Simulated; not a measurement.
System: bcc Na. Method: PBE (PAW).

A relaxed, unreconstructed slab of the (211) face has 12 atoms, two equal faces of 21.573 Å² each and an energy of -17836.3765 eV. A bulk cell of 6 atoms with the same orientation and in-plane k mesh has -8918.5001 eV. Energies are extrapolated to zero smearing.

Settings: plane-wave cutoff 500 eV, 10×16×1 k mesh (along the axes of the cell as run), Fermi–Dirac smearing 0.1 eV, scalar-relativistic PAW data made under PBE.

Worked out: γ = (E_slab − N E_bulk per atom)/2A = [-17836.3765 − 12 × (-8918.5001/6)]/(2 × 21.573) = 0.0145 eV/Å². With 16.022 J/m² per eV/Å² this is 0.23 J/m², or 0.31 eV per surface cell and face.

The program is a code for electronic structure.
